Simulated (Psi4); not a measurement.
# UTPSSh/def2-TZVPP run of AlF2 (SMILES [F][Al][F])

Aim: the vertical ionisation energy of AlF2 at UTPSSh/def2-TZVPP, from 2 runs. 

The results are computed with Psi4 1.11.

### Step 1. The structure to begin with

AlF2 has 3 atoms, charge 0, and is taken as a doublet. As SMILES, `[F][Al][F]`. Geometry: relaxed at PBE0-D4/def2-TZVP.

Bond lengths: F1–Al2 1.647 Å, Al2–F3 1.647 Å. Angles: F1–Al2–F3 119.7°.

### Step 2. Energy and gradient at UTPSSh/def2-TZVPP

File input.dat:

```
memory 1600 mb

molecule {
  0 2
  F      1.00722402    -2.57229520     0.25775864
  Al     0.73453654     0.52043057     0.46336085
  F     -1.76216961     1.92941037    -0.74606387
  units au
  symmetry c1
  no_reorient
  no_com
}

set {
  reference            uks
  puream               true
  e_convergence        1e-09
  d_convergence        1e-08
  scf_type             pk
  dft_radial_points    99
  dft_spherical_points 590
  maxiter              200
}

e, wfn = gradient('tpssh/def2-TZVPP', return_wfn=True)
```

The run is started by

```console
$ psi4 input.dat output.dat -n 1
```

output.dat:

```text
Psi4 1.11 release

  Memory set to   1.490 GiB by Python driver.

gradient() will perform analytic gradient computation.

   => Loading Basis Set <=

    Name: DEF2-TZVPP
    Role: ORBITAL
    Keyword: BASIS

         ---------------------------------------------------------
                                   SCF
                              UKS Reference
                        1 Threads,   1525 MiB Core
         ---------------------------------------------------------

  ==> Geometry <==

    Molecular point group: c1
    Full point group: C1

    Geometry (in Bohr), charge = 0, multiplicity = 2:

[... 135 lines left out ...]
                        Total Energy        Delta E     RMS |[F,P]|
[... 5 lines left out ...]
   @UKS iter   4:  -442.32417660012970   -2.16762e-03   2.24572e-04 ADIIS/DIIS
[... 4 lines left out ...]
   @UKS iter   9:  -442.32432196952919   -6.53415e-10   6.08659e-07 DIIS
[... 12 lines left out ...]
   @S^2 Expected:                7.500000000E-01
[... 48 lines left out ...]
  @UKS Final Energy:  -442.32432197082073
[... 7 lines left out ...]
    Empirical Dispersion Energy =           0.0000000000000000
[... 27 lines left out ...]
 Dipole Z            :         -1.3271747            1.6289440            0.3017693
[... 69 lines left out ...]
   => Correlation Functionals <=

    1.0000   Tao, Perdew, Staroverov & Scuseria

   => LibXC Density Thresholds  <==

    XC_HYB_MGGA_XC_TPSSH:  1.00E-15

   => Molecular Quadrature <=

    Radial Scheme          =       TREUTLER
    Pruning Scheme         =           NONE
    Nuclear Scheme         =       TREUTLER

    Blocking Scheme        =         OCTREE
    BS radius alpha        =              1
    Pruning alpha          =              1
    Radial Points          =             99
    Spherical Points       =            590
    Total Points           =         168841
    Total Blocks           =           1314
    Max Points             =            256
    Max Functions          =            101
    Weights Tolerance      =       1.00E-15

  -Total Gradient:
     Atom            X                  Y                   Z
    ------   -----------------  -----------------  -----------------
       1       -0.000472815714     0.004712946615     0.000281856225
       2       -0.003273353362    -0.002472798792    -0.002082046643
       3        0.003787871756    -0.002208570148     0.001826724308

	total time  =          6 seconds =       0.10 minutes

    Psi4 run time: 0:00:29.87
```

Wall time 31 s (1 thread of Intel Xeon Platinum 8488C (Sapphire Rapids), shared host); peak memory 0.71 GiB.

### Step 3. The singlet cation: a single-point energy at TPSSh/def2-TZVPP

File job.in:

```
memory 1600 mb

molecule {
  1 1
  F
  Al 1 1.646548
  F 2 1.646538 1 119.65199
  units angstrom
  symmetry c1
  no_reorient
  no_com
}

set {
  reference            rks
  puream               true
  e_convergence        1e-09
  d_convergence        1e-08
  scf_type             pk
  dft_radial_points    99
  dft_spherical_points 590
}

result, w = energy('tpssh/def2-TZVPP', return_wfn=True)
oeprop(w, 'LOWDIN_CHARGES', 'WIBERG_LOWDIN_INDICES', 'DIPOLE', title='TPSSH')
print_variables()
```

The run is started by

```console
$ psi4 job.in job.out -n 1
```

job.out:

```text
Psi4 1.11 release

  Memory set to   1.490 GiB by Python driver.

   => Loading Basis Set <=

    Name: DEF2-TZVPP
    Role: ORBITAL
    Keyword: BASIS

         ---------------------------------------------------------
                                   SCF
                              RKS Reference
                        1 Threads,   1525 MiB Core
         ---------------------------------------------------------

  ==> Geometry <==

    Molecular point group: c1
    Full point group: Cs

    Geometry (in Angstrom), charge = 1, multiplicity = 1:

[... 137 lines left out ...]
   @RKS iter SAD:  -441.67541195027684   -4.41675e+02   0.00000e+00
[... 4 lines left out ...]
   @RKS iter   5:  -441.97499205529465   -2.25061e-04   8.78673e-05 DIIS
[... 4 lines left out ...]
   @RKS iter  10:  -441.97502299517151   -1.03228e-10   1.36911e-08 DIIS
[... 37 lines left out ...]
    Nuclear Repulsion Energy =             90.2607574851308527
[... 4 lines left out ...]
    VV10 Nonlocal Energy =                  0.0000000000000000
[... 35 lines left out ...]
 Dipole X            :         -1.8578061           -0.1725086           -2.0303147
[... 49 lines left out ...]
  "SCF TOTAL ENERGY"            =>    -441.975022995172
[... 5 lines left out ...]
  Array Variable Map:
  ----------------------------------------------------------------------------
  "CURRENT DIPOLE"              =>      -2.030314687280 ... -0.000000000000 1 by 3
  "SCF DIPOLE"                  =>      -2.030314687280 ... -0.000000000000 1 by 3
  "SCF TOTAL ENERGIES"          =>    -441.675411950277 ... -441.975022995172 1 by 12
  "TPSSH DIPOLE"                =>      -2.030314687280 ... -0.000000000000 1 by 3

    Psi4 run time: 0:00:17.81
```

Run time: 19 s. Hardware: 1 thread of Intel Xeon Platinum 8488C (Sapphire Rapids), shared host; peak memory 0.69 GiB.

### Step 4. Outcome

Level: UTPSSh/def2-TZVPP.

```
                                          quantity          value
                        doublet AlF2: total energy  -442.32432 Eh
                       doublet AlF2: dipole moment         1.70 D
  doublet AlF2: HOMO energy (highest over α and β)       -6.44 eV
   doublet AlF2: LUMO energy (lowest over α and β)       -4.38 eV
                                doublet AlF2: ⟨S²⟩          0.751
            doublet AlF2: largest force on an atom     0.244 eV/Å
                      singlet cation: total energy  -441.97502 Eh
                       singlet cation: HOMO energy      -17.27 eV
                       singlet cation: LUMO energy      -12.08 eV
                     singlet cation: HOMO–LUMO gap        5.19 eV
vertical ionisation energy (to the singlet cation)       9.505 eV
```

Removing an electron at fixed nuclei costs 9.50 eV (219 kcal/mol). The negative HOMO energy of the first species, 6.44 eV, lies 3.06 eV below that difference.
